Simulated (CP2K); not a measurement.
**C2 (SMILES [C]#[C]): Pade/SZV-MOLOPT-SR-GTH (core potential)**

Aim: the vertical electron affinity of C2 at Pade/SZV-MOLOPT-SR-GTH (core potential), from 2 runs. 

The results are computed with CP2K 2026.2.

3 further runs of the same task are left out: 1 that didn't finish, 2 set aside as unsound or not needed.

## Step 1: The structure to begin with

C2: 2 atoms, total charge 0, spin state singlet. SMILES: `[C]#[C]`. Geometry: relaxed at PBE0-D4/def2-TZVP.

Bond lengths: C1–C2 1.246 Å.

## Step 2: A single-point energy at Pade/SZV-MOLOPT-SR-GTH (core potential)

gas.inp

```
&GLOBAL
    PROJECT gas
    RUN_TYPE ENERGY
    PRINT_LEVEL MEDIUM
&END GLOBAL

&FORCE_EVAL
    METHOD QS
    &DFT
        BASIS_SET_FILE_NAME BASIS_MOLOPT
        POTENTIAL_FILE_NAME GTH_POTENTIALS
        &QS
            METHOD GPW
            EPS_DEFAULT 1.0E-10
        &END QS
        &MGRID
            CUTOFF 400
            REL_CUTOFF 50
            NGRIDS 4
        &END MGRID
        &POISSON
            PERIODIC NONE
            POISSON_SOLVER WAVELET
        &END POISSON
        &SCF
            SCF_GUESS ATOMIC
            EPS_SCF 1.0E-06
            MAX_SCF 50
            &OT
                MINIMIZER CG
                PRECONDITIONER FULL_ALL
            &END OT
            &OUTER_SCF
                EPS_SCF 1.0E-06
                MAX_SCF 5
            &END OUTER_SCF
        &END SCF
        &XC
            &XC_FUNCTIONAL PADE
            &END XC_FUNCTIONAL
        &END XC
        &PRINT
            &MOMENTS
                PERIODIC F
                REFERENCE COM
                MAX_MOMENT 1
            &END MOMENTS
            &MO_CUBES
                NLUMO 3
                NHOMO -1
                WRITE_CUBE F
            &END MO_CUBES
            &HIRSHFELD OFF
            &END HIRSHFELD
        &END PRINT
    &END DFT
    &SUBSYS
        &CELL
            ABC 11.2 11.2 11.2
            PERIODIC NONE
        &END CELL
        &COORD
            SCALED T
            C    0.50000000   0.50000000   0.44436786
            C    0.50000000   0.50000000   0.55563214
        &END COORD
        &KIND C
            BASIS_SET SZV-MOLOPT-SR-GTH-q4
            POTENTIAL GTH-PADE-q4
        &END KIND
    &END SUBSYS
&END FORCE_EVAL
```

Run with:

```
$ OMP_NUM_THREADS=1 cp2k.psmp -i gas.inp -o gas.out
```

Standard output:

```text
CP2K| version string:                                       CP2K version 2026.2
[...]
 GLOBAL| Method name                                                        CP2K
[...]
 GLOBAL| Run type                                                         ENERGY
[...]
 DFT| Spin restricted Kohn-Sham (RKS) calculation                            RKS
 DFT| Multiplicity                                                             1
[...]
 DFT| Charge                                                                   0
[...]
 FUNCTIONAL| PADE:
 QS| Method:                                                                 GPW
[...]
 QS| Density cutoff [a.u.]:                                                200.0
[...]
 QS| Relative density cutoff [a.u.]:                                        25.0
[...]
                             - Atoms:                                          2
[...]
                             - Spherical basis functions:                      8
[...]
 Number of electrons:                                                          8
[...]
     1 OT CG       0.15E+00    1.4     0.33241285       -10.4999556481 -1.05E+01
[...]
    24 OT CG       0.68E-01    1.0     0.00000100       -10.9592026261 -1.09E-12
  *** SCF run converged in    24 steps ***
[...]
  Overlap energy of the core charge distribution:               0.00001229700123
  Self energy of the core charge distribution:                -25.87799699471219
  Core Hamiltonian energy:                                      7.99753415557051
  Hartree energy:                                              10.08983604809975
  Exchange-correlation energy:                                 -3.16858813210440
  Total energy:                                               -10.95920262614510
[...]
                     Mulliken Population Analysis
 #  Atom  Element  Kind  Atomic population                           Net charge
       1     C        1          3.999999                              0.000001
       2     C        1          4.000001                             -0.000001
 # Total charge                              8.000000                 -0.000000
[...]
  Dipole moment [Debye]
    X= -0.1874370E-05 Y=  0.5500345E-05 Z= -0.2408634E-05  Total=      0.0000063
[...]
 HOMO - LUMO gap [eV] :    1.568361
 ENERGY| Total FORCE_EVAL ( QS ) energy [hartree]            -10.959202626145096
[...]
```

It took 44 s on 1 thread of Arm Neoverse V2, shared host; peak memory 0.83 GiB.

## Step 3: The doublet anion

molecule.xyz

```xyz
2

C      0.000000     0.000000    -0.042700
C      0.000000     0.000000     1.203460
```

calc.inp

```
&GLOBAL
   PROJECT_NAME calc
   RUN_TYPE ENERGY
   PRINT_LEVEL MEDIUM
&END GLOBAL

&FORCE_EVAL
   METHOD QUICKSTEP
   &DFT
      BASIS_SET_FILE_NAME BASIS_MOLOPT
      POTENTIAL_FILE_NAME GTH_POTENTIALS
      CHARGE -1
      MULTIPLICITY 2
      SPIN_POLARIZED T
      &QS
         METHOD GPW
         EPS_DEFAULT 1.0E-10
      &END QS
      &MGRID
         CUTOFF 400
         REL_CUTOFF 50
         NGRIDS 4
      &END MGRID
      &POISSON
         PERIODIC NONE
         POISSON_SOLVER WAVELET
      &END POISSON
      &SCF
         SCF_GUESS ATOMIC
         EPS_SCF 1.0E-06
         MAX_SCF 40
         &OT ON
            MINIMIZER DIIS
            PRECONDITIONER FULL_ALL
         &END OT
         &OUTER_SCF
            EPS_SCF 1.0E-06
            MAX_SCF 8
         &END OUTER_SCF
      &END SCF
      &XC
         &XC_FUNCTIONAL PADE
         &END XC_FUNCTIONAL
      &END XC
      &PRINT
         &MOMENTS
            PERIODIC F
            REFERENCE COM
            MAX_MOMENT 1
         &END MOMENTS
         &MO_CUBES
            NLUMO 3
            NHOMO -1
            WRITE_CUBE F
         &END MO_CUBES
         &HIRSHFELD OFF
         &END HIRSHFELD
      &END PRINT
   &END DFT
   &SUBSYS
      &CELL
         ABC [angstrom] 11.2 11.2 11.2
         PERIODIC NONE
      &END CELL
      &TOPOLOGY
         COORD_FILE_NAME molecule.xyz
         COORD_FILE_FORMAT XYZ
         &CENTER_COORDINATES
         &END CENTER_COORDINATES
      &END TOPOLOGY
      &KIND C
         BASIS_SET SZV-MOLOPT-SR-GTH-q4
         POTENTIAL GTH-PADE-q4
      &END KIND
   &END SUBSYS
&END FORCE_EVAL
```

Run with:

```
$ OMP_NUM_THREADS=1 cp2k.psmp -i calc.inp > calc.out 2>&1
```

Standard output:

```text
CP2K| version string:                                       CP2K version 2026.2
[...]
 GLOBAL| Method name                                                        CP2K
[...]
 GLOBAL| Run type                                                         ENERGY
[...]
 DFT| Spin unrestricted (spin-polarized) Kohn-Sham calculation               UKS
 DFT| Multiplicity                                                             2
[...]
 DFT| Charge                                                                  -1
[...]
 FUNCTIONAL| PADE:
 QS| Method:                                                                 GPW
[...]
 QS| Density cutoff [a.u.]:                                                200.0
[...]
 QS| Relative density cutoff [a.u.]:                                        25.0
[...]
                             - Atoms:                                          2
[...]
                             - Spherical basis functions:                      8
[...]
 Number of electrons:                                                          5
[...]
     1 OT DIIS     0.15E+00    1.6     0.16059992       -10.5326289228 -1.05E+01
[...]
    19 OT DIIS     0.15E+00    1.4     0.00000063       -10.9341310076 -1.69E-11
  *** SCF run converged in    19 steps ***
[...]
  Overlap energy of the core charge distribution:               0.00001229698562
  Self energy of the core charge distribution:                -25.87799699471219
  Core Hamiltonian energy:                                      9.30286826784709
  Hartree energy:                                               9.36034593890465
  Exchange-correlation energy:                                 -3.71936051665859
  Total energy:                                               -10.93413100763342
[...]
                     Mulliken Population Analysis
 #  Atom  Element  Kind  Atomic population (alpha,beta) Net charge  Spin moment
       1     C        1         2.500002     1.999998    -0.500000     0.500003
       2     C        1         2.499998     2.000002    -0.500000     0.499997
 # Total charge and spin        5.000000     4.000000    -1.000000     1.000000
[...]
  Dipole moment [Debye]
    X=  0.6861520E-06 Y=  0.1040165E-06 Z= -0.3856395E-05  Total=      0.0000039
[...]
 HOMO - LUMO gap [eV] :    3.403591
 ENERGY| Total FORCE_EVAL ( QS ) energy [hartree]            -10.934131007633423
[...]
```

Wall time 29 s (1 thread of Arm Neoverse V2, shared host); peak memory 0.92 GiB.

## Step 4: Results

Level: Pade/SZV-MOLOPT-SR-GTH (core potential).

```
                                         quantity         value
                         singlet C2: total energy  -10.95920 Eh
                        singlet C2: dipole moment        0.00 D
                          singlet C2: HOMO energy      -6.97 eV
                          singlet C2: LUMO energy      -5.40 eV
                        singlet C2: HOMO–LUMO gap       1.57 eV
                      doublet anion: total energy  -10.93413 Eh
doublet anion: HOMO energy (highest over α and β)       6.89 eV
 doublet anion: LUMO energy (lowest over α and β)       8.57 eV
                              doublet anion: ⟨S²⟩         0.750
vertical electron affinity (to the doublet anion)     -0.682 eV
```

In words: The anion lies 0.68 eV (65.8 kJ/mol) above the neutral: the electron isn't bound at this level, and such a value depends on the basis. Without diffuse functions anions come out too high. In a minimal basis such a difference can be off by several eV, whatever the method. The HOMO (doublet anion) lies at positive energy, 6.89 eV; only total energies tell whether the electron is bound.
